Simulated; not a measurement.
Input:

Input:
```yaml
crystal:
  periodic: [false, false, false]
  atoms:
    - {symbol: C, position_ang: [1.17148061, -0.30103000, -0.02185938]}
    - {symbol: C, position_ang: [0.00707414, 0.65997832, -0.12802736]}
    - {symbol: N, position_ang: [-1.27918118, -0.05648449, 0.03431982]}
    - {symbol: H, position_ang: [2.13081144, 0.22925184, 0.07838298]}
    - {symbol: H, position_ang: [1.10795195, -1.02382691, 0.85462919]}
    - {symbol: H, position_ang: [1.26619138, -0.95524367, -0.90428970]}
    - {symbol: H, position_ang: [0.08038441, 1.35802371, 0.72559417]}
    - {symbol: H, position_ang: [-1.20429109, -0.82735961, 0.73657031]}
    - {symbol: H, position_ang: [-1.49810838, -0.53914382, -0.83180536]}
basis:
  gaussian:
    orbitals: def2-TZVPD
hamiltonian:
  xc: {name: PBE-QIDH}
total_charge: -1
magnetization: {spin_polarized: false}
correlation: {electrons: outside_noble_gas}
```

**Question.** What final total energy does it print?

**Answer.** -134.35444 Eh (PBE-QIDH/def2-TZVPD). The basis has 165 functions.
